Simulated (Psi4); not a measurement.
# HSE06/cc-pVDZ run of C2H6S2 (1,2-ethanedithiol)

What is the vertical ionisation energy of C2H6S2 (1,2-ethanedithiol) at HSE06/cc-pVDZ? 

The results are computed with Psi4 1.11.

2 further runs of the same task are left out: 1 that didn't finish, 1 set aside as unsound or not needed.

## 1. The molecule

C2H6S2: 10 atoms, total charge 0, spin state singlet. SMILES: `SCCS`. The coordinates come from a PBE0-D4/def2-TZVP relaxation. This is one conformer, not always the lowest.

Bond lengths: S1–C2 1.813 Å, C2–C3 1.514 Å, C3–S4 1.813 Å, S1–H5 1.343 Å, C2–H6 1.093 Å, C2–H7 1.090 Å, C3–H8 1.090 Å, C3–H9 1.093 Å, S4–H10 1.343 Å. Some angles: S1–C2–C3 113.1°, C2–C3–S4 113.1°, S1–C2–H6 104.6°, S1–C2–H7 110.2°, C3–C2–H6 110.4°, C3–C2–H7 111.0°, C2–S1–H5 96.8°, C2–C3–H8 111.0°, C2–C3–H9 110.4°, S4–C3–H8 110.2°.

## 2. The energy at HSE06/cc-pVDZ

File calc.in:

```
memory 2.2 GB

molecule mol {
  S      1.845640    -1.009210     0.713940
  C      0.362480    -0.615570    -0.250950
  C     -0.362480     0.615570     0.250950
  S     -1.845640     1.009210    -0.713940
  H      2.563000     0.065170     0.347500
  H     -0.272900    -1.498880    -0.152200
  H      0.615020    -0.517720    -1.307180
  H     -0.615020     0.517720     1.307180
  H      0.272900     1.498880     0.152200
  H     -2.563000    -0.065170    -0.347500
  symmetry c1
  no_reorient
  no_com
}

set reference rks
set puream true
set e_convergence 1e-09
set d_convergence 1e-08
set scf_type pk
set dft_radial_points 99
set dft_spherical_points 590

E, wfn = energy('hse06/cc-pVDZ', return_wfn=True)
oeprop(wfn, 'LOWDIN_CHARGES', 'WIBERG_LOWDIN_INDICES', 'DIPOLE')
```

On the command line:

```bash
$ psi4 -i calc.in -o calc.out -n 1
```

calc.out, cut to the lines that bear on the results:

```text
[...]
  Running in c1 symmetry.
[...]
  Nuclear repulsion =  202.750623496784669
[...]
  Multiplicity = 1
[...]
  Nalpha       = 25
  Nbeta        = 25
[...]
    Number of basis functions: 94
[...]
   @RKS iter   1:  -875.64180311699147   -1.11255e-02   6.80138e-03 DIIS/ADIIS
[...]
   @RKS iter  10:  -875.87285894578872   -8.41283e-12   4.19401e-09 DIIS
[...]
    Orbital Energies [Eh]
    ---------------------
    Doubly Occupied:
       1A    -89.026199     2A    -89.026198     3A    -10.260317
       4A    -10.260097     5A     -7.988814     6A     -7.988796
       7A     -5.924910     8A     -5.924909     9A     -5.921297
      10A     -5.921296    11A     -5.914504    12A     -5.914503
      13A     -0.838856    14A     -0.766513    15A     -0.671935
      16A     -0.611932    17A     -0.491388    18A     -0.438799
      19A     -0.425652    20A     -0.402670    21A     -0.361566
      22A     -0.350739    23A     -0.317268    24A     -0.243411
      25A     -0.235114
[...]
  @RKS Final Energy:  -875.87285894578872
   => Energetics <=
    Nuclear Repulsion Energy =            202.7506234967846694
    One-Electron Energy =               -1609.5756827696741311
    Two-Electron Energy =                 580.2381800654109156
    DFT Exchange-Correlation Energy =     -49.2859797383100684
    Empirical Dispersion Energy =           0.0000000000000000
    VV10 Nonlocal Energy =                  0.0000000000000000
    Total Energy =                       -875.8728589457887210
[...]
 Multipole Moments:
 ------------------------------------------------------------------------------------
     Multipole            Electronic (a.u.)      Nuclear  (a.u.)        Total (a.u.)
 ------------------------------------------------------------------------------------
 L = 1.  Multiply by 2.5417464519 to convert [e a0] to [Debye]
 Dipole X            :          0.0000000            0.0000000            0.0000000
 Dipole Y            :          0.0000000           -0.0000000            0.0000000
 Dipole Z            :         -0.0000000            0.0000000           -0.0000000
 Magnitude           :                                                    0.0000000
[...]
```

Wall time 1.7 min (1 thread of Intel Xeon Platinum 8259CL at 2.50GHz (Skylake/Cascade Lake), shared host); peak memory 1.2 GiB.

## 3. The doublet cation: energy and gradient at UHSE06/cc-pVDZ

File input.dat:

```
memory 2.2 GB

molecule {
  1 2
  S
  C 1 1.812658
  C 2 1.514324 1 113.06899
  S 3 1.812658 2 113.06899 1 180.0
  H 1 1.342824 2 96.7825 3 -67.43645
  H 2 1.092564 3 110.42142 4 -63.19062
  H 2 1.0904 6 107.14498 3 -121.04539
  H 3 1.0904 2 111.03688 7 180.0
  H 3 1.092564 8 107.14498 2 -120.65544
  H 4 1.342824 3 96.7825 8 -57.49886
  symmetry c1
}

set globals {
  basis cc-pVDZ
  reference uks
  puream true
  e_convergence 1e-09
  d_convergence 1e-08
  scf_type pk
  dft_radial_points 99
  dft_spherical_points 590
  maxiter 100
}

e_tot, wfn = gradient("hse06", return_wfn=True)
oeprop(wfn, "MULLIKEN_CHARGES", "WIBERG_LOWDIN_INDICES", "DIPOLE", title="HSE06")
```

On the command line:

```bash
$ psi4 input.dat output.dat -n 1
```

output.dat, cut to the lines that bear on the results:

```text
[...]
  Running in c1 symmetry.
[...]
  Nuclear repulsion =  202.750609756002518
[...]
  Multiplicity = 2
[...]
  Nalpha       = 25
  Nbeta        = 24
[...]
    Number of basis functions: 94
[...]
   @UKS iter   1:  -875.37378741121097    2.56890e-01   6.08938e-03 DIIS/ADIIS
[...]
   @UKS iter  13:  -875.54912635047026   -7.61702e-12   8.32496e-09 DIIS
[...]
   @S^2 Observed:                7.547619058E-01
[...]
  @UKS Final Energy:  -875.54912635047026
   => Energetics <=
    Nuclear Repulsion Energy =            202.7506097560025182
    One-Electron Energy =               -1598.1558814729792175
    Two-Electron Energy =                 568.8774289240916460
    DFT Exchange-Correlation Energy =     -49.0212835575853774
    Empirical Dispersion Energy =           0.0000000000000000
    VV10 Nonlocal Energy =                  0.0000000000000000
    Total Energy =                       -875.5491263504702601
[...]
  -Total Gradient:
     Atom            X                  Y                   Z
    ------   -----------------  -----------------  -----------------
       1        0.007885921535    -0.001586416628    -0.007699907290
       2        0.005242720422    -0.019984012706     0.009352415036
       3       -0.005242719166     0.019984011035    -0.009352415154
       4       -0.007885922654     0.001586417309     0.007699906642
       5       -0.009716588786     0.002565350280     0.002120685322
       6        0.004849867234    -0.003798997582     0.000332692074
       7       -0.006616653783    -0.002166377648     0.001102710574
       8        0.006616654457     0.002166376701    -0.001102709033
       9       -0.004849867644     0.003798999792    -0.000332693476
      10        0.009716588386    -0.002565350513    -0.002120684988
[...]
 Multipole Moments:
 ------------------------------------------------------------------------------------
     Multipole            Electronic (a.u.)      Nuclear  (a.u.)        Total (a.u.)
 ------------------------------------------------------------------------------------
 L = 1.  Multiply by 2.5417464519 to convert [e a0] to [Debye]
 Dipole X            :         -0.0000000            0.0000001            0.0000000
 Dipole Y            :         -0.0000001            0.0000001            0.0000000
 Dipole Z            :          0.0000000            0.0000000            0.0000000
 Magnitude           :                                                    0.0000000
[...]
```

Wall time 3.9 min (1 thread of Intel Xeon Platinum 8259CL at 2.50GHz (Skylake/Cascade Lake), shared host); peak memory 1.2 GiB.

## 4. What came out

At HSE06/cc-pVDZ:

| quantity | value |
| --- | --- |
| singlet C2H6S2: total energy | -875.87286 Eh |
| singlet C2H6S2: dipole moment | 0.00 D |
| singlet C2H6S2: HOMO energy | -6.40 eV |
| singlet C2H6S2: LUMO energy | 0.26 eV |
| singlet C2H6S2: HOMO–LUMO gap | 6.65 eV |
| doublet cation: total energy | -875.54913 Eh |
| doublet cation: HOMO energy (highest over α and β) | -11.77 eV |
| doublet cation: LUMO energy (lowest over α and β) | -11.21 eV |
| doublet cation: ⟨S²⟩ | 0.755 |
| doublet cation: largest force on an atom | 1.166 eV/Å |
| vertical ionisation energy (to the doublet cation) | 8.809 eV |

Removing an electron at fixed nuclei costs 8.81 eV (203 kcal/mol). −ε(HOMO) before ionisation, 6.40 eV, is 2.41 eV below this ionisation energy.
